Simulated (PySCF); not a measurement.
# C₅H₇F: core binding energies at several levels of theory, part 3 of 4

PySCF 2.14.0. Atoms count from 0.

### 8 Core holes by ΔSCF: SCAN, X2C

What the job is given:

```
{"job": {"kind": "xps", "basis": "pcX-1"}, "charge": 0, "multiplicity": 1}
C      2.118192     1.226959     1.046309
C      1.350857     0.796406     0.037401
C      0.115338     0.054290     0.213163
F     -0.211330    -0.184473     1.492570
C     -0.682600    -0.386566    -0.770589
C     -1.948187    -1.143853    -0.574513
H      3.038816     1.781970     0.855967
H      1.841800     1.033808     2.085338
H      1.632714     0.992067    -1.001392
H     -0.359428    -0.158960    -1.790150
H     -2.812763    -0.580978    -0.965508
H     -2.127977    -1.352494     0.488269
H     -1.925998    -2.102736    -1.118318
```

Level: delta-SCF UKS SCAN, pcX-1 on the ionised atom, pcseg-1 elsewhere, spin-free X2C.

What it wrote:

```text
ground state, core basis on atom 0 (C), 129 functions
  cycle   1  E = -294.45452132  |g| = 5.33e-01
  cycle   2  E = -294.40824965  |g| = 7.13e-01
  cycle   3  E = -294.51610122  |g| = 1.34e-01
  cycle   4  E = -294.52029933  |g| = 3.76e-02
  cycle   5  E = -294.52062165  |g| = 1.76e-02
  cycle   6  E = -294.52068581  |g| = 5.44e-03
  cycle   7  E = -294.52069112  |g| = 2.73e-03
  cycle   8  E = -294.52069402  |g| = 9.25e-04
  cycle   9  E = -294.52069366  |g| = 3.44e-04
  E(ground) = -294.52734626 Eh
hole in C 1s of atom 0
  cycle   1  E = -283.27488579  |g| = 1.50e+00
  cycle   2  E = -282.16696214  |g| = 1.95e+00
  cycle   3  E = -283.66395743  |g| = 5.83e-01
  cycle   4  E = -283.74309314  |g| = 4.27e-01
  cycle   5  E = -283.85346290  |g| = 1.29e-01
  cycle   6  E = -283.86206431  |g| = 5.71e-02
  cycle   7  E = -283.86362429  |g| = 1.03e-02
  cycle   8  E = -283.86368809  |g| = 6.51e-03
  cycle   9  E = -283.86372290  |g| = 3.43e-03
  cycle  10  E = -283.86374004  |g| = 2.29e-03
  cycle  11  E = -283.86375027  |g| = 1.38e-03
  cycle  12  E = -283.86375814  |g| = 8.14e-04
  cycle  13  E = -283.86375989  |g| = 4.33e-04
  E(ion) = -283.87060931 Eh   <S^2> = 0.7968   hole on atom = 1.000   binding energy = 289.985 eV
ground state, core basis on atom 1 (C), 129 functions
  cycle   1  E = -294.52091668  |g| = 6.03e-02
  cycle   2  E = -294.51691640  |g| = 1.31e-01
  cycle   3  E = -294.52179161  |g| = 1.35e-02
  cycle   4  E = -294.52182430  |g| = 8.39e-03
  cycle   5  E = -294.52184138  |g| = 2.37e-03
  cycle   6  E = -294.52184185  |g| = 7.17e-04
  cycle   7  E = -294.52184151  |g| = 1.89e-04
  E(ground) = -294.52863668 Eh
hole in C 1s of atom 1
  cycle   1  E = -283.26167255  |g| = 1.51e+00
  cycle   2  E = -282.21999999  |g| = 1.99e+00
  cycle   3  E = -283.66706401  |g| = 5.48e-01
  cycle   4  E = -283.59476313  |g| = 5.93e-01
  cycle   5  E = -283.80478168  |g| = 2.11e-01
  cycle   6  E = -283.83041800  |g| = 6.74e-02
  cycle   7  E = -283.83233978  |g| = 2.01e-02
  cycle   8  E = -283.83264756  |g| = 1.15e-02
  cycle   9  E = -283.83287320  |g| = 8.78e-03
  cycle  10  E = -283.83305760  |g| = 8.15e-03
  cycle  11  E = -283.83338308  |g| = 7.54e-03
  cycle  12  E = -283.83380513  |g| = 4.55e-03
  cycle  13  E = -283.83382490  |g| = 2.65e-03
  cycle  14  E = -283.83386823  |g| = 1.43e-03
  cycle  15  E = -283.83387049  |g| = 9.95e-04
  cycle  16  E = -283.83387107  |g| = 3.44e-04
  E(ion) = -283.84010261 Eh   <S^2> = 0.9089   hole on atom = 1.000   binding energy = 290.850 eV
ground state, core basis on atom 2 (C), 129 functions
  cycle   1  E = -294.52098232  |g| = 4.34e-02
  cycle   2  E = -294.52025338  |g| = 6.71e-02
  cycle   3  E = -294.52131329  |g| = 1.47e-02
  cycle   4  E = -294.52136815  |g| = 7.49e-03
  cycle   5  E = -294.52138334  |g| = 2.05e-03
  cycle   6  E = -294.52138529  |g| = 5.30e-04
  cycle   7  E = -294.52138533  |g| = 1.60e-04
  E(ground) = -294.52777484 Eh
hole in C 1s of atom 2
  cycle   1  E = -283.19434549  |g| = 1.51e+00
  cycle   2  E = -281.87982325  |g| = 2.22e+00
  cycle   3  E = -283.64569393  |g| = 5.09e-01
  cycle   4  E = -283.71203248  |g| = 3.26e-01
  cycle   5  E = -283.75926831  |g| = 1.10e-01
  cycle   6  E = -283.76423332  |g| = 5.04e-02
  cycle   7  E = -283.76575315  |g| = 1.64e-02
  cycle   8  E = -283.76599807  |g| = 9.46e-03
  cycle   9  E = -283.76616368  |g| = 6.89e-03
  cycle  10  E = -283.76629357  |g| = 6.29e-03
  cycle  11  E = -283.76642531  |g| = 4.00e-03
  cycle  12  E = -283.76650382  |g| = 2.61e-03
  cycle  13  E = -283.76653057  |g| = 1.70e-03
  cycle  14  E = -283.76654379  |g| = 8.37e-04
  cycle  15  E = -283.76654623  |g| = 4.50e-04
  E(ion) = -283.77294417 Eh   <S^2> = 0.8601   hole on atom = 1.000   binding energy = 292.654 eV
ground state, core basis on atom 3 (F), 129 functions
  cycle   1  E = -294.51777833  |g| = 4.28e-02
  cycle   2  E = -294.51727592  |g| = 5.38e-02
  cycle   3  E = -294.51792614  |g| = 1.77e-02
  cycle   4  E = -294.51798809  |g| = 9.70e-03
  cycle   5  E = -294.51801479  |g| = 2.21e-03
  cycle   6  E = -294.51801430  |g| = 6.66e-04
  cycle   7  E = -294.51801513  |g| = 1.56e-04
  E(ground) = -294.52693710 Eh
hole in F 1s of atom 3
  cycle   1  E = -268.16275977  |g| = 2.57e+00
  cycle   2  E = -267.87858358  |g| = 2.21e+00
  cycle   3  E = -268.83832116  |g| = 6.29e-01
  cycle   4  E = -268.88881371  |g| = 5.22e-01
  cycle   5  E = -269.04139380  |g| = 7.87e-02
  cycle   6  E = -269.04283773  |g| = 6.46e-02
  cycle   7  E = -269.04521238  |g| = 1.74e-02
  cycle   8  E = -269.04536629  |g| = 5.40e-03
  cycle   9  E = -269.04538465  |g| = 1.80e-03
  cycle  10  E = -269.04538894  |g| = 1.27e-03
  cycle  11  E = -269.04539296  |g| = 1.21e-03
  cycle  12  E = -269.04539258  |g| = 1.20e-03
  cycle  13  E = -269.04537083  |g| = 1.05e-03
  cycle  14  E = -269.04535364  |g| = 9.69e-04
  cycle  15  E = -269.04534914  |g| = 7.75e-04
  cycle  16  E = -269.04534139  |g| = 5.18e-04
  cycle  17  E = -269.04534187  |g| = 3.63e-04
  E(ion) = -269.06000785 Eh   <S^2> = 0.7596   hole on atom = 1.000   binding energy = 692.990 eV
ground state, core basis on atom 4 (C), 129 functions
  cycle   1  E = -294.52169822  |g| = 4.05e-02
  cycle   2  E = -294.52052120  |g| = 7.57e-02
  cycle   3  E = -294.52197052  |g| = 1.49e-02
  cycle   4  E = -294.52202477  |g| = 6.58e-03
  cycle   5  E = -294.52203207  |g| = 2.15e-03
  cycle   6  E = -294.52203426  |g| = 4.53e-04
  E(ground) = -294.52879278 Eh
hole in C 1s of atom 4
  cycle   1  E = -283.27046626  |g| = 1.51e+00
  cycle   2  E = -282.17043575  |g| = 2.02e+00
  cycle   3  E = -283.68599817  |g| = 5.65e-01
  cycle   4  E = -283.76787085  |g| = 3.86e-01
  cycle   5  E = -283.84823043  |g| = 1.28e-01
  cycle   6  E = -283.85592838  |g| = 4.27e-02
  cycle   7  E = -283.85693891  |g| = 8.44e-03
  cycle   8  E = -283.85699362  |g| = 6.45e-03
  cycle   9  E = -283.85702865  |g| = 3.58e-03
  cycle  10  E = -283.85704818  |g| = 2.16e-03
  cycle  11  E = -283.85705951  |g| = 1.39e-03
  cycle  12  E = -283.85706542  |g| = 7.62e-04
  cycle  13  E = -283.85706691  |g| = 5.83e-04
  cycle  14  E = -283.85706775  |g| = 2.87e-04
  E(ion) = -283.86392936 Eh   <S^2> = 0.7969   hole on atom = 1.000   binding energy = 290.206 eV
ground state, core basis on atom 5 (C), 129 functions
  cycle   1  E = -294.51973253  |g| = 4.26e-02
  cycle   2  E = -294.51878947  |g| = 7.05e-02
  cycle   3  E = -294.52004688  |g| = 1.90e-02
  cycle   4  E = -294.52014339  |g| = 4.83e-03
  cycle   5  E = -294.52014880  |g| = 1.77e-03
  cycle   6  E = -294.52015033  |g| = 3.53e-04
  E(ground) = -294.52667027 Eh
hole in C 1s of atom 5
  cycle   1  E = -283.27545691  |g| = 1.50e+00
  cycle   2  E = -282.67959373  |g| = 1.72e+00
  cycle   3  E = -283.72659220  |g| = 4.46e-01
  cycle   4  E = -283.74437850  |g| = 3.87e-01
  cycle   5  E = -283.82936913  |g| = 6.26e-02
  cycle   6  E = -283.83018891  |g| = 5.00e-02
  cycle   7  E = -283.83141423  |g| = 8.92e-03
  cycle   8  E = -283.83145889  |g| = 4.48e-03
  cycle   9  E = -283.83147330  |g| = 2.64e-03
  cycle  10  E = -283.83147930  |g| = 1.34e-03
  cycle  11  E = -283.83148493  |g| = 9.25e-04
  cycle  12  E = -283.83148963  |g| = 7.68e-04
  cycle  13  E = -283.83149495  |g| = 6.35e-04
  cycle  14  E = -283.83150040  |g| = 5.20e-04
  cycle  15  E = -283.83150304  |g| = 4.00e-04
  E(ion) = -283.83742003 Eh   <S^2> = 0.7710   hole on atom = 1.000   binding energy = 290.869 eV
```

It took 35 s on 1 thread of Arm Neoverse V2, shared host; peak memory 0.57 GiB.

Binding energies by hole, beside the orbital energy of the ground state; the difference holds orbital relaxation and, for a density functional, its self-interaction error:

| hole | stands for | environment | ΔSCF (eV) | −ε (eV) | ⟨S²⟩ |
| --- | --- | --- | --- | --- | --- |
| C1s on C0 | C0 | terminal =CH2 carbon | 289.98 | 273.6 | 0.797 |
| C1s on C1 | C1 | alkene CH | 290.85 (doubtful) | 274.0 | 0.909 |
| C1s on C2 | C2 | fully substituted alkene carbon | 292.65 (doubtful) | 275.8 | 0.860 |
| F1s on F3 | F3 | vinylic fluorine | 692.99 | 666.7 | 0.760 |
| C1s on C4 | C4 | alkene CH | 290.21 | 273.8 | 0.797 |
| C1s on C5 | C5 | allylic methyl carbon | 290.87 | 273.6 | 0.771 |

Doubtful: the ion did not converge, its hole moved, or its ⟨S²⟩ is well above 0.75.

### 9 Core holes by ΔSCF: SCAN, X2C

Same as in step 8 but for these lines:

```diff
@@ -1,2 +1,2 @@
-{"job": {"kind": "xps", "basis": "pcX-1"}, "charge": 0, "multiplicity": 1}
+{"job": {"kind": "xps", "basis": "def2-TZVP"}, "charge": 0, "multiplicity": 1}
 C      2.118192     1.226959     1.046309
```

With the program's defaults for keys left out, this is: delta-SCF UKS SCAN, def2-TZVP on the ionised atom, pcseg-1 elsewhere, spin-free X2C.

What it wrote:

```text
ground state, core basis on atom 0 (C), 136 functions
  cycle   1  E = -294.47153155  |g| = 5.39e-01
  cycle   2  E = -294.42428658  |g| = 7.20e-01
  cycle   3  E = -294.53581736  |g| = 1.30e-01
  cycle   4  E = -294.53966542  |g| = 3.77e-02
  cycle   5  E = -294.54000651  |g| = 1.56e-02
  cycle   6  E = -294.54005737  |g| = 4.99e-03
  cycle   7  E = -294.54006062  |g| = 1.79e-03
  cycle   8  E = -294.54006303  |g| = 1.01e-03
  cycle   9  E = -294.54006300  |g| = 3.92e-04
  E(ground) = -294.54719522 Eh
hole in C 1s of atom 0
  cycle   1  E = -283.29325338  |g| = 1.47e+00
  cycle   2  E = -282.20325418  |g| = 1.81e+00
  cycle   3  E = -283.61434667  |g| = 6.53e-01
  cycle   4  E = -283.78383513  |g| = 3.59e-01
  cycle   5  E = -283.85309066  |g| = 1.64e-01
  cycle   6  E = -283.86716010  |g| = 5.34e-02
  cycle   7  E = -283.86851294  |g| = 1.02e-02
  cycle   8  E = -283.86857923  |g| = 6.72e-03
  cycle   9  E = -283.86861579  |g| = 3.62e-03
  cycle  10  E = -283.86863387  |g| = 2.35e-03
  cycle  11  E = -283.86864644  |g| = 1.55e-03
  cycle  12  E = -283.86865505  |g| = 8.10e-04
  cycle  13  E = -283.86865614  |g| = 4.73e-04
  E(ion) = -283.87553738 Eh   <S^2> = 0.7962   hole on atom = 1.000   binding energy = 290.391 eV
ground state, core basis on atom 1 (C), 136 functions
  cycle   1  E = -294.54063706  |g| = 3.27e-02
  cycle   2  E = -294.53942431  |g| = 7.24e-02
  cycle   3  E = -294.54091958  |g| = 8.15e-03
  cycle   4  E = -294.54093300  |g| = 4.42e-03
  cycle   5  E = -294.54093711  |g| = 1.63e-03
  cycle   6  E = -294.54093749  |g| = 5.27e-04
  cycle   7  E = -294.54093734  |g| = 1.58e-04
  E(ground) = -294.54821940 Eh
hole in C 1s of atom 1
  cycle   1  E = -283.28007617  |g| = 1.47e+00
  cycle   2  E = -282.21975297  |g| = 1.88e+00
  cycle   3  E = -283.63813046  |g| = 5.98e-01
  cycle   4  E = -283.64805270  |g| = 5.39e-01
  cycle   5  E = -283.81026454  |g| = 2.10e-01
  cycle   6  E = -283.83601670  |g| = 6.93e-02
  cycle   7  E = -283.83801710  |g| = 2.09e-02
  cycle   8  E = -283.83838180  |g| = 1.13e-02
  cycle   9  E = -283.83863605  |g| = 9.43e-03
  cycle  10  E = -283.83883266  |g| = 8.63e-03
  cycle  11  E = -283.83920747  |g| = 7.85e-03
  cycle  12  E = -283.83958911  |g| = 4.31e-03
  cycle  13  E = -283.83962081  |g| = 2.40e-03
  cycle  14  E = -283.83965514  |g| = 1.13e-03
  cycle  15  E = -283.83965662  |g| = 9.41e-04
  cycle  16  E = -283.83965698  |g| = 3.54e-04
  E(ion) = -283.84591864 Eh   <S^2> = 0.9060   hole on atom = 1.000   binding energy = 291.224 eV
ground state, core basis on atom 2 (C), 136 functions
  cycle   1  E = -294.54519592  |g| = 2.87e-02
  cycle   2  E = -294.54456984  |g| = 5.61e-02
  cycle   3  E = -294.54536832  |g| = 8.83e-03
  cycle   4  E = -294.54538804  |g| = 4.33e-03
  cycle   5  E = -294.54539289  |g| = 1.57e-03
  cycle   6  E = -294.54539364  |g| = 4.16e-04
  E(ground) = -294.55238921 Eh
hole in C 1s of atom 2
  cycle   1  E = -283.22078563  |g| = 1.48e+00
  cycle   2  E = -281.93050001  |g| = 2.10e+00
  cycle   3  E = -283.62722095  |g| = 5.65e-01
  cycle   4  E = -283.72707790  |g| = 3.18e-01
  cycle   5  E = -283.77090822  |g| = 1.15e-01
  cycle   6  E = -283.77627049  |g| = 5.73e-02
  cycle   7  E = -283.77826658  |g| = 1.74e-02
  cycle   8  E = -283.77855396  |g| = 9.76e-03
  cycle   9  E = -283.77876925  |g| = 7.80e-03
  cycle  10  E = -283.77893266  |g| = 7.07e-03
  cycle  11  E = -283.77908305  |g| = 4.38e-03
  cycle  12  E = -283.77916760  |g| = 2.83e-03
  cycle  13  E = -283.77920245  |g| = 1.74e-03
  cycle  14  E = -283.77921437  |g| = 8.84e-04
  cycle  15  E = -283.77921708  |g| = 3.85e-04
  E(ion) = -283.78554976 Eh   <S^2> = 0.8658   hole on atom = 1.000   binding energy = 292.981 eV
ground state, core basis on atom 3 (F), 136 functions
  cycle   1  E = -294.57787628  |g| = 5.99e-02
  cycle   2  E = -294.57642929  |g| = 1.02e-01
  cycle   3  E = -294.57822210  |g| = 1.92e-02
  cycle   4  E = -294.57829825  |g| = 1.07e-02
  cycle   5  E = -294.57832863  |g| = 1.54e-03
  cycle   6  E = -294.57833055  |g| = 5.12e-04
  cycle   7  E = -294.57833012  |g| = 1.85e-04
  E(ground) = -294.58691039 Eh
hole in F 1s of atom 3
  cycle   1  E = -268.21554624  |g| = 2.46e+00
  cycle   2  E = -267.96092574  |g| = 1.98e+00
  cycle   3  E = -268.84971432  |g| = 6.71e-01
  cycle   4  E = -268.94560204  |g| = 4.95e-01
  cycle   5  E = -269.08087311  |g| = 8.59e-02
  cycle   6  E = -269.08291769  |g| = 6.69e-02
  cycle   7  E = -269.08543915  |g| = 1.75e-02
  cycle   8  E = -269.08559519  |g| = 5.63e-03
  cycle   9  E = -269.08561382  |g| = 1.81e-03
  cycle  10  E = -269.08561879  |g| = 1.24e-03
  cycle  11  E = -269.08562322  |g| = 1.16e-03
  cycle  12  E = -269.08562316  |g| = 1.17e-03
  cycle  13  E = -269.08560761  |g| = 1.06e-03
  cycle  14  E = -269.08558716  |g| = 9.82e-04
  cycle  15  E = -269.08558425  |g| = 8.17e-04
  cycle  16  E = -269.08557637  |g| = 5.09e-04
  cycle  17  E = -269.08557528  |g| = 3.55e-04
  E(ion) = -269.10013514 Eh   <S^2> = 0.7592   hole on atom = 1.000   binding energy = 693.530 eV
ground state, core basis on atom 4 (C), 136 functions
  cycle   1  E = -294.54019112  |g| = 7.65e-02
  cycle   2  E = -294.53837080  |g| = 1.31e-01
  cycle   3  E = -294.54104408  |g| = 9.77e-03
  cycle   4  E = -294.54106053  |g| = 5.36e-03
  cycle   5  E = -294.54106800  |g| = 1.30e-03
  cycle   6  E = -294.54107025  |g| = 5.13e-04
  cycle   7  E = -294.54106928  |g| = 1.98e-04
  E(ground) = -294.54832913 Eh
hole in C 1s of atom 4
  cycle   1  E = -283.28811515  |g| = 1.48e+00
  cycle   2  E = -282.19129966  |g| = 1.90e+00
  cycle   3  E = -283.64083892  |g| = 6.34e-01
  cycle   4  E = -283.78740452  |g| = 3.53e-01
  cycle   5  E = -283.85045794  |g| = 1.46e-01
  cycle   6  E = -283.86072300  |g| = 4.34e-02
  cycle   7  E = -283.86176477  |g| = 9.20e-03
  cycle   8  E = -283.86182870  |g| = 7.18e-03
  cycle   9  E = -283.86187285  |g| = 3.63e-03
  cycle  10  E = -283.86189551  |g| = 2.45e-03
  cycle  11  E = -283.86190878  |g| = 1.77e-03
  cycle  12  E = -283.86191490  |g| = 9.10e-04
  cycle  13  E = -283.86191800  |g| = 6.13e-04
  cycle  14  E = -283.86191920  |g| = 3.21e-04
  E(ion) = -283.86879734 Eh   <S^2> = 0.7973   hole on atom = 1.000   binding energy = 290.605 eV
ground state, core basis on atom 5 (C), 136 functions
  cycle   1  E = -294.53809230  |g| = 2.40e-02
  cycle   2  E = -294.53765145  |g| = 4.55e-02
  cycle   3  E = -294.53820326  |g| = 9.62e-03
  cycle   4  E = -294.53822932  |g| = 2.85e-03
  cycle   5  E = -294.53823119  |g| = 1.10e-03
  cycle   6  E = -294.53823100  |g| = 1.51e-04
  E(ground) = -294.54520995 Eh
hole in C 1s of atom 5
  cycle   1  E = -283.29222267  |g| = 1.47e+00
  cycle   2  E = -282.69919745  |g| = 1.61e+00
  cycle   3  E = -283.69956748  |g| = 4.96e-01
  cycle   4  E = -283.74749295  |g| = 3.91e-01
  cycle   5  E = -283.83375627  |g| = 6.23e-02
  cycle   6  E = -283.83463877  |g| = 4.96e-02
  cycle   7  E = -283.83582863  |g| = 9.98e-03
  cycle   8  E = -283.83588383  |g| = 4.56e-03
  cycle   9  E = -283.83589853  |g| = 2.85e-03
  cycle  10  E = -283.83590612  |g| = 1.36e-03
  cycle  11  E = -283.83591110  |g| = 9.57e-04
  cycle  12  E = -283.83591606  |g| = 7.81e-04
  cycle  13  E = -283.83592154  |g| = 6.45e-04
  cycle  14  E = -283.83592831  |g| = 4.73e-04
  E(ion) = -283.84191863 Eh   <S^2> = 0.7694   hole on atom = 1.000   binding energy = 291.251 eV
```

Wall time 40 s (1 thread of Arm Neoverse V2, shared host); peak memory 0.58 GiB.

Binding energies by hole, beside the orbital energy of the ground state; the difference holds orbital relaxation and, for a density functional, its self-interaction error:

| hole | stands for | environment | ΔSCF (eV) | −ε (eV) | ⟨S²⟩ |
| --- | --- | --- | --- | --- | --- |
| C1s on C0 | C0 | terminal =CH2 carbon | 290.39 | 273.7 | 0.796 |
| C1s on C1 | C1 | alkene CH | 291.22 (doubtful) | 274.0 | 0.906 |
| C1s on C2 | C2 | fully substituted alkene carbon | 292.98 (doubtful) | 275.8 | 0.866 |
| F1s on F3 | F3 | vinylic fluorine | 693.53 | 667.0 | 0.759 |
| C1s on C4 | C4 | alkene CH | 290.60 | 273.8 | 0.797 |
| C1s on C5 | C5 | allylic methyl carbon | 291.25 | 273.6 | 0.769 |

Doubtful: the ion did not converge, its hole moved, or its ⟨S²⟩ is well above 0.75.

(Continued in part 4 of 4.)
